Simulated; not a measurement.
in.yaml

```yaml
crystal:
  periodic: [false, false, false]
  atoms:
    - {symbol: Al, position_ang: [0.000000, 0.000000, 0.000000]}
    - {symbol: Al, position_ang: [0.000000, 0.000000, 2.478843]}
basis:
  gaussian: {orbitals: 6-31G}
magnetization: {spin_polarized: false, initial_magnetization: 2}
correlation: {method: bccd, electrons: outside_noble_gas}
accuracy: high
```

```sh
$ dft run in.yaml --threads 1 --pin off --events-out ev --progress --plain --max-ram 2393MiB
```

Output:

```
516 factors; integrals over basis functions are off by at most 2.3e-9 eV
mean field evaluation 1: about -13162.3221 eV, gradient 2.3e0 eV
mean field evaluation 2: about -13162.3269 eV, gradient 2.4e0 eV
mean field evaluation 4: about -13162.4297 eV, gradient 1.8e-1 eV
mean field evaluation 8: about -13162.4312 eV, gradient 4.5e-8 eV
mean field evaluation 16: about -13162.4449 eV, gradient 1.7e-1 eV
mean field evaluation 32: about -13162.3221 eV, gradient 2.3e0 eV
mean field evaluation 64: about -13162.5904 eV, gradient 1.0e-5 eV
mean field evaluation 96: about -13161.8902 eV, gradient 4.1e0 eV
mean field evaluation 128: about -13162.5975 eV, gradient 2.1e-1 eV
mean field evaluation 160: about -13160.8080 eV, gradient 1.5e-5 eV
...
cycle  15  -2.29299161 eV  change    3.0e-8 eV  update   2.6e-8
cycle  16  -2.29299120 eV  change    4.1e-7 eV  update   1.5e-7
cycle  17  -2.29299121 eV  change   -6.9e-9 eV  update   5.4e-8
cycle  18  -2.29299117 eV  change    3.9e-8 eV  update   2.6e-8
cycle  19  -2.29299116 eV  change    1.1e-8 eV  update   1.5e-8
cycle  20  -2.29299116 eV  change   -1.4e-9 eV  update   9.4e-9
cycle  21  -2.29299116 eV  change   6.2e-11 eV  update   7.4e-9
cycle  22  -2.29299116 eV  change   2.9e-10 eV  update   3.4e-9
cycle  23  -2.29299116 eV  change   2.3e-10 eV  update   1.3e-9
cycle  24  -2.29299116 eV  change  -1.6e-10 eV  update  7.1e-10
WARN: the results are in doubt because among natural orbitals full CI differs from the method by -0.117 eV
Total energy: -13164.72417405 eV, -483.7946900260 hartree
In doubt: among natural orbitals full CI differs from the method by -0.117 eV
```

Ran on 1 thread of AMD EPYC 9R14, shared host: 1.5 s wall, 0.21 GiB peak host memory.
